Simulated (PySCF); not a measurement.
A molecule has these computed properties:

```
Item                                                                                                  Value
-----------------------------------------------------------------------------------------------  ----------
highest occupied level (PBE/def2-TZVPD, PySCF; gas phase, geometry PBE0-D3(BJ)/def2-SVP)           -7.62 eV
mean static polarisability (HF/def2-TZVPD, PySCF; gas phase, geometry PBE0-D3(BJ)/def2-SVP)      38.9 bohr³
orbital gap (PBE/def2-TZVPD, PySCF; gas phase, geometry PBE0-D3(BJ)/def2-SVP)                       1.61 eV
mean static polarisability (PBE/def2-TZVPD, PySCF; gas phase, geometry PBE0-D3(BJ)/def2-SVP)     38.9 bohr³
dipole moment (HF/def2-TZVPD, PySCF; gas phase, geometry PBE0-D3(BJ)/def2-SVP)                       3.45 D
mean static polarisability (M06-2X/def2-TZVPD, PySCF; gas phase, geometry PBE0-D3(BJ)/def2-SVP)  38.0 bohr³
highest occupied level (M06-2X/def2-TZVPD, PySCF; gas phase, geometry PBE0-D3(BJ)/def2-SVP)       -11.11 eV
orbital gap (HF/def2-TZVPD, PySCF; gas phase, geometry PBE0-D3(BJ)/def2-SVP)                       12.05 eV
highest occupied level (HF/def2-TZVPD, PySCF; gas phase, geometry PBE0-D3(BJ)/def2-SVP)           -13.52 eV
```

Problem. Identify it.
(A) CrO3 (SMILES [O]=[Cr](=[O])=[O])
(B) HF2OS+ (SMILES [OH+]=S(F)F)
(C) CrFO2+ (SMILES [O]=[Cr+](=[O])[F])
(D) N2O (SMILES N#[N+][O-])

Solution. A, CrO3 (SMILES [O]=[Cr](=[O])=[O]). The others differ: HF2OS+ (SMILES [OH+]=S(F)F) has orbital gap 7.06 eV (PBE/def2-TZVPD, PySCF; gas phase, geometry B3LYP-D3(BJ)/def2-SVP) and highest occupied level -16.74 eV (PBE/def2-TZVPD, PySCF; gas phase, geometry B3LYP-D3(BJ)/def2-SVP); CrFO2+ (SMILES [O]=[Cr+](=[O])[F]) has highest occupied level -19.39 eV (M06-2X/def2-TZVPD, PySCF) and mean static polarisability 28.1 bohr³ (M06-2X/def2-TZVPD, PySCF); N2O (SMILES N#[N+][O-]) has dipole moment 0.58 D (HF/def2-TZVPD, PySCF; gas phase, geometry PBE0-D3(BJ)/def2-TZVP) and orbital gap 7.01 eV (PBE/def2-TZVPD, PySCF; gas phase, geometry PBE0-D3(BJ)/def2-TZVP).
